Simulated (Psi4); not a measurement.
# H3O2Si (SMILES O[SiH]O) at 4 levels

We compute a comparison of 4 runs (UPBE/6-31G, UPBE/def2-TZVP, UMP2/6-31G**, USCS(N)-MP2/6-31G*) of H3O2Si. 

The calculation is run with Psi4 1.11.

## Step 1: Starting point

H3O2Si: 6 atoms, total charge 0, spin state doublet. SMILES: `O[SiH]O`. The shape is that of a PBE0-D4/def2-TZVP optimisation.

Bond lengths: O1–Si2 1.652 Å, Si2–O3 1.641 Å, O1–H4 0.958 Å, Si2–H5 1.496 Å, O3–H6 0.959 Å. Angles: O1–Si2–O3 107.5°, O1–Si2–H5 112.0°, O3–Si2–H5 104.2°, Si2–O1–H4 117.1°, Si2–O3–H6 117.2°.

## Step 2: Energy and forces at UPBE/6-31G (run 1)

calc.dat reads:

```
memory 1.6 GB

molecule mol {
  0 2
  O     -2.24159313    -0.83790456    -0.38266954
  Si     0.67822271     0.15741419    -0.86379381
  O      2.02389668     0.48188016     1.91032414
  H     -3.07137187    -1.66106926    -1.76632701
  H      0.74417415     2.75767733    -1.97249613
  H      1.86648249    -0.89799785     3.07496235
  units bohr
  symmetry c1
  no_reorient
  no_com
}

set globals {
  basis                6-31G
  reference            uks
  puream               true
  e_convergence        1e-09
  d_convergence        1e-08
  scf_type             pk
  dft_radial_points    99
  dft_spherical_points 590
  maxiter              200
}

e_tot, wfn = gradient("pbe", return_wfn=True)
oeprop(wfn, "DIPOLE", "LOWDIN_CHARGES", "MAYER_INDICES", title="PBE")
```

Launch:

```console
psi4 -i calc.dat -o calc.out -n 1
```

calc.out:

```text
Psi4 1.11 release

gradient() will perform analytic gradient computation.

   => Loading Basis Set <=

    Name: 6-31G
    Role: ORBITAL
    Keyword: BASIS

         ---------------------------------------------------------
                                   SCF
                              UKS Reference
                        1 Threads,   1525 MiB Core
         ---------------------------------------------------------

  ==> Geometry <==

    Molecular point group: c1
    Full point group: C1

[... 141 lines left out ...]
   @UKS iter   2:  -439.14544262115305    1.81521e+00   5.80434e-02 ADIIS/DIIS
[... 7 lines left out ...]
   @UKS iter  10:  -441.33118499169751   -1.39892e-09   2.37934e-07 DIIS
[... 15 lines left out ...]
   @S   Observed:                5.000000000E-01
[... 58 lines left out ...]
    VV10 Nonlocal Energy =                  0.0000000000000000
[... 146 lines left out ...]
 Dipole Z            :          0.0852613           -0.5357373           -0.4504761
[... 70 lines left out ...]
                 6

    1    -0.00002771103097
    2     0.00886610132819
    3     0.39427256804189
    4    -0.00023893669683
    5     0.00503999908193
    6     0.00000000000000

  Atomic Valences:

 #  #
 Irrep: 1
      1:    1.740137702250939
      2:    2.740958656401809
      3:    1.781043575192419
      4:    0.810028077300999
      5:    0.922755491769214
      6:    0.810566045504286

    Psi4 run time: 0:00:18.25
```

It took 21 s on 1 thread of Intel Xeon Platinum 8175M at 2.50GHz (Skylake/Cascade Lake), shared host; peak memory 0.55 GiB.

## Step 3: Energy and forces at UPBE/def2-TZVP (run 2)

job.py reads:

```python
import psi4

psi4.set_memory(1600000000)
psi4.set_num_threads(1)
psi4.core.set_output_file('output.dat', False)

geom = psi4.geometry("""
0 2
O
Si 1 1.65214
O 2 1.640607 1 107.54168
H 1 0.958474 2 117.10386 3 -159.04364
H 2 1.496266 3 104.15155 1 119.06133
H 3 0.959144 2 117.23095 5 167.64483
symmetry c1
""")

options = {'reference': 'uks', 'puream': True, 'e_convergence': 1e-09, 'd_convergence': 1e-08, 'scf_type': 'pk', 'dft_radial_points': 99, 'dft_spherical_points': 590, 'maxiter': 200}
psi4.set_options(options)

energy_value, wavefunction = psi4.gradient("pbe/def2-TZVP", molecule=geom, return_wfn=True)
psi4.oeprop(wavefunction, "QUADRUPOLE", "WIBERG_LOWDIN_INDICES", "DIPOLE", title="PBE")
print('gradient / Eh bohr^-1')
print(energy_value.np.round(6))
print(f'energy = {wavefunction.energy():.10f} Eh')
```

Launch:

```console
python job.py
```

output.dat:

```text
gradient() will perform analytic gradient computation.

   => Loading Basis Set <=

    Name: DEF2-TZVP
    Role: ORBITAL
    Keyword: BASIS

         ---------------------------------------------------------
                                   SCF
                              UKS Reference
                        1 Threads,   1525 MiB Core
         ---------------------------------------------------------

  ==> Geometry <==

    Molecular point group: c1
    Full point group: C1

[... 137 lines left out ...]
                        Total Energy        Delta E     RMS |[F,P]|
[... 9 lines left out ...]
   @UKS iter   8:  -441.55228268137262   -3.24286e-06   4.49168e-06 DIIS
[... 16 lines left out ...]
   @S^2 Observed:                7.517481277E-01
[... 56 lines left out ...]
    Empirical Dispersion Energy =           0.0000000000000000
[... 147 lines left out ...]
 Dipole Z            :          0.0235675           -0.4525020           -0.4289345
[... 67 lines left out ...]
                 6

    1     0.00469077564529
    2     0.05901383379714
    3     0.50525887000170
    4     0.00039958749755
    5     0.00672522247092
    6     0.00000000000000

  Atomic Valences:

 #  #
 Irrep: 1
      1:    2.934867959012238
      2:    4.828432213834055
      3:    2.951626838059600
      4:    1.174396826945102
      5:    1.046087637991002
      6:    1.166410244221582
```

Standard output:

```text
gradient / Eh bohr^-1
[[ 0.003887  0.008905  0.006143]
 [-0.004902 -0.009542 -0.005787]
 [ 0.008018  0.003852 -0.008151]
 [-0.003508 -0.009037  0.004927]
 [ 0.003755 -0.000728 -0.001596]
 [-0.007251  0.006557  0.004434]]
energy = -441.5522828385 Eh
```

It took 65 s on 1 thread of Intel Xeon Platinum 8175M at 2.50GHz (Skylake/Cascade Lake), shared host; peak memory 0.71 GiB.

Run 3 isn't shown in full; the table further down has it.

## Step 4: A single-point energy at USCS(N)-MP2/6-31G(d) (DKH3, Cartesian functions) (run 4)

h3o2si.py reads:

```python
import psi4

psi4.set_memory('1600 MB')
psi4.set_num_threads(1)
psi4.core.set_output_file('h3o2si.out', False)

molecule = psi4.geometry("""
0 2
O     -1.186200    -0.443400    -0.202500
Si     0.358900     0.083300    -0.457100
O      1.071000     0.255000     1.010900
H     -1.625300    -0.879000    -0.934700
H      0.393800     1.459300    -1.043800
H      0.987700    -0.475200     1.627200
symmetry c1
""")

psi4.set_options(dict(reference='uhf', scf_type='pk', freeze_core=True, orbital_optimizer_package='ooo', relativistic='dkh', dkh_order=3))

e_tot, wfn = psi4.energy("scs(n)-mp2/6-31G*", molecule=molecule, return_wfn=True)
print(f'scs(n)-mp2/6-31G* energy: {e_tot:.10f} Eh')
for k, v in sorted(psi4.core.scalar_variables().items()):
    print(f'{k:45s} {v:18.10f}')
```

Launch:

```console
python h3o2si.py
```

h3o2si.out:

```text
Relativistic analytic gradients are not implemented yet, re-routing to finite differences.

   => Loading Basis Set <=

    Name: 6-31G*
    Role: ORBITAL
    Keyword: BASIS

         ---------------------------------------------------------
                                   SCF
                              UHF Reference
                        1 Threads,   1525 MiB Core
         ---------------------------------------------------------

  ==> Geometry <==

    Molecular point group: c1
    Full point group: C1

[... 104 lines left out ...]
   @UHF iter   6:  -441.04666133733281   -1.15432e-05   1.80872e-05 DIIS
[... 9 lines left out ...]
  Energy and wave function converged.
[... 59 lines left out ...]
    Two-Electron Energy =                 280.3107310871752702
[... 122 lines left out ...]
  MAX_MOGRAD_CONVERGENCE        => (empty)
[... 104 lines left out ...]
	MP2 Total Energy (a.u.)            :  -441.47493051346032
[... 2 lines left out ...]
	total time  =          0 seconds =       0.00 minutes
```

The script printed:

```text
scs(n)-mp2/6-31G* energy: -441.2459744048 Eh
CURRENT CORRELATION ENERGY                         -0.1993109157
CURRENT ENERGY                                   -441.2459744048
CURRENT REFERENCE ENERGY                         -441.0466634891
HF KINETIC ENERGY                                 440.1798256495
HF POTENTIAL ENERGY                              -881.2264891386
HF TOTAL ENERGY                                  -441.0466634891
HF VIRIAL RATIO                                     2.0019692812
MP2 CORRELATION ENERGY                             -0.4282670244
MP2 DOUBLES ENERGY                                 -0.4282670244
MP2 OPPOSITE-SPIN CORRELATION ENERGY               -0.3150221859
MP2 SAME-SPIN CORRELATION ENERGY                   -0.1132448385
MP2 SINGLES ENERGY                                  0.0000000000
MP2 TOTAL ENERGY                                 -441.4749305135
NUCLEAR REPULSION ENERGY                          111.6089976352
ONE-ELECTRON ENERGY                              -832.9663922115
SCF ITERATION ENERGY                             -441.0466634891
SCF ITERATIONS                                     15.0000000000
SCF TOTAL ENERGY                                 -441.0466634891
SCS(N)-MP2 CORRELATION ENERGY                      -0.1993109157
SCS(N)-MP2 TOTAL ENERGY                          -441.2459744048
SCS-MP2 CORRELATION ENERGY                         -0.4157749026
SCS-MP2 TOTAL ENERGY                             -441.4624383917
SCS-MP2-VDW CORRELATION ENERGY                     -0.4598508172
SCS-MP2-VDW TOTAL ENERGY                         -441.5065143063
SOS-MP2 CORRELATION ENERGY                         -0.4095288417
SOS-MP2 TOTAL ENERGY                             -441.4561923308
SOS-PI-MP2 CORRELATION ENERGY                      -0.4410310603
SOS-PI-MP2 TOTAL ENERGY                          -441.4876945494
TWO-ELECTRON ENERGY                               280.3107310872
```

Run time: 3.6 s. Hardware: 1 thread of Intel Xeon Platinum 8175M at 2.50GHz (Skylake/Cascade Lake), shared host; peak memory 0.2 GiB.

## Step 5: The series

| run | level | task | frozen core orbitals | mp2 type | energy (Eh) | HOMO energy (eV) | LUMO energy (eV) | ⟨S²⟩ | wall time |
| --- | --- | --- | --- | --- | --- | --- | --- | --- | --- |
| 1 | UPBE/6-31G | gradient | 0 | – | -441.331185 | -4.39 | -3.11 | 0.751 | 21 s |
| 2 | UPBE/def2-TZVP | gradient | 0 | – | -441.552283 | -4.46 | -2.73 | 0.752 | 65 s |
| 3 | UMP2/6-31G** (spherical functions) | energy | 7 | conv | -440.871202 | -8.78 | 1.92 | 0.754 | 5.7 s |
| 4 | USCS(N)-MP2/6-31G* (DKH3, Cartesian functions) | energy | 7 | – | -441.245974 | -8.80 | 1.91 | 0.754 | 3.6 s |

## Step 6: Summary of results

```
                                                         quantity          value
                                              run 4: total energy  -441.24597 Eh
run 4: HOMO energy (Hartree–Fock orbitals) (highest over α and β)       -8.80 eV
 run 4: LUMO energy (Hartree–Fock orbitals) (lowest over α and β)        1.91 eV
               run 4: correlation energy (7 core orbitals frozen)     -199.3 mEh
                                                      run 4: ⟨S²⟩          0.754
```

All runs together took 95 s, the longest 65 s.
